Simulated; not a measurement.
**C3H4O: vertical energies of changing the electron count in Python**

What does it cost to change the electron count of C3H4O? Wanted for C3H4O: vertical energies of changing the electron count. SMILES: O=C1CC1.

Program: an electronic-structure code, driven from Python. Level of theory: PBE0/def2-TZVP. These are calculated values, not measurements.

### 1 The system

Bond lengths: O1–C2 1.152 Å, C2–C3 1.382 Å, C2–C4 1.437 Å, C3–C4 1.576 Å, C3–H5 1.081 Å, C3–H6 1.112 Å, C4–H7 1.087 Å, C4–H8 1.063 Å. Angles (14 of 15 angles, heavy atoms first): O1–C2–C3 145.4°, O1–C2–C4 146.5°, C3–C2–C4 68.0°, C2–C3–C4 57.7°, C2–C4–C3 54.3°, C2–C3–H5 120.0°, C2–C3–H6 117.4°, C4–C3–H5 119.0°, C4–C3–H6 116.7°, C2–C4–H7 114.1°, C2–C4–H8 116.2°, C3–C4–H7 118.7°, C3–C4–H8 121.5°, H5–C3–H6 114.5°.

Input file c3h4o.xyz:

```xyz
8

O    -1.74580    0.46980    0.82610
C    -0.74130    0.20380    0.32980
C     0.52020    0.66000   -0.00060
C     0.06070   -0.82190   -0.27770
H     0.64930    1.33370   -0.83550
H     1.24330    0.81230    0.83020
H    -0.25110   -1.09270   -1.28350
H     0.35690   -1.62220    0.35540
```

### 2 The code

run_ip.py

```python
# -*- coding: utf-8 -*-
'''Vertical ionisation energy of C3H4O.'''

import dft

BASIS_SET = 'def2-TZVP'
FUNCTIONAL = 'pbe0'


def total_energy(molecule, charge=0, unpaired=0):
    calc = (
        molecule.calculation()
        .basis(gaussian=BASIS_SET)
        .functional(FUNCTIONAL)
    )
    if charge:
        calc = calc.charge(charge)
    if unpaired:
        calc = calc.spin('collinear', total=unpaired)
    report = calc.run(threads=1, pin='off').report
    if report['published_state_doubts']:
        print('  doubts:', report['published_state_doubts'])
    return report['free_energy_ev']


def main():
    mol = dft.Crystal.molecule_from_extxyz('c3h4o.xyz')

    # total-energy differences at one geometry
    parent = total_energy(mol, 0, 0)
    cation = total_energy(mol, 1, 1)
    print(f'E(N)   = {parent:.5f} eV')
    print(f'E(N-1) = {cation:.5f} eV  (1 unpaired)')
    print(f'vertical ionisation energy {cation - parent:.3f} eV')


if __name__ == '__main__':
    main()
```

### 3 The calls as engine input

The engine receives this input (first run):

```yaml
crystal:
  periodic: [false, false, false]
  atoms:
    - { symbol: O, position_ang: [-1.7458, 0.4698, 0.8261] }
    - { symbol: C, position_ang: [-0.7413, 0.2038, 0.3298] }
    - { symbol: C, position_ang: [0.5202, 0.66, -0.0006] }
    - { symbol: C, position_ang: [0.0607, -0.8219, -0.2777] }
    - { symbol: H, position_ang: [0.6493, 1.3337, -0.8355] }
    - { symbol: H, position_ang: [1.2433, 0.8123, 0.8302] }
    - { symbol: H, position_ang: [-0.2511, -1.0927, -1.2835] }
    - { symbol: H, position_ang: [0.3569, -1.6222, 0.3554] }
basis:
  gaussian:
    orbitals: def2-TZVP
hamiltonian:
  xc: pbe0
```

### 4 Running it

Run with:

```bash
$ python run_ip.py
```

What it wrote:

```text
E(N)   = -5217.12619 eV
E(N-1) = -5207.81982 eV  (1 unpaired)
vertical ionisation energy 9.306 eV
```

Run time: 8 s. Hardware: 1 thread of Arm Neoverse V2, shared host; peak memory 0.34 GiB.

### 5 What changed from run to run

The engine's inputs for the other runs:

Run 2, against run 1:

```diff
@@ -16,0 +17,4 @@
+magnetization:
+  spin_polarized: true
+  initial_magnetization: 1.0
+total_charge: 1.0
```

### 6 Run by run

The 2 runs, in the order started:

| run | system | unpaired or total moment | energy (eV) | <S²> | SCF cycles | CPU time (s) |
| --- | --- | --- | --- | --- | --- | --- |
| 1 | C3H4O | not set | -5217.1262 | 0.00 | 17 | 2.7 |
| 2 | C3H4O, charge +1 | 1 | -5207.8198 | 0.76 | 20 | 4.9 |

Totals carry meaning only in balanced differences at one level of theory.

### 7 What came out

| quantity | value |
| --- | --- |
| vertical ionisation energy | 9.306 eV |
| runs compared | 2 |

What this shows: The ionisation energy is a difference of two total energies at the neutral geometry. At this unrelaxed geometry removing an electron costs 9.31 eV. The geometry is a force-field or estimated start, not a minimum of this method, and the basis set is short of its limit. All parts are taken at fixed geometry, without zero-point energy. At an unrelaxed start these energies can be a whole eV from those at the minimum, and a small affinity can change sign.
